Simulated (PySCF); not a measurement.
Diamond: correlation energy from several methods in one and the same small orbital space (PySCF; 2 atoms at the zone centre, 8 electrons in 20 orbitals, empty ones MP2 natural orbitals of a TZ basis, lattice constant set to 4.10205 Å). Its volume lies 52 % above that of the crystal's usual cell. It tests the methods against each other and lies far from the crystal's limit.

Full CI gives -3.7703 eV per atom.

What share of it do MP2, CCSD, CCSD(T), CCSDT, CCSDT(Q) recover?

MP2 74.8 %; CCSD 96.3 %; CCSD(T) 98.6 %; CCSDT 99.1 %; CCSDT(Q) 99.8 %.

```csv
method,E_corr (eV per atom),share of full CI (%),error (meV)
MP2,-2.8192,74.8,951
CCSD,-3.6296,96.3,141
CCSD(T),-3.7193,98.6,51
CCSDT,-3.7380,99.1,32
CCSDT(Q),-3.7637,99.8,7
full CI,-3.7703,100.0,0
```

The Hartree–Fock determinant has a weight of 0.81 in the full CI state.

MP2, (T) and (Q) use filled levels shifted down by the Madelung term, which in so small a cell is a large part of the gap, so these rows hang on it.
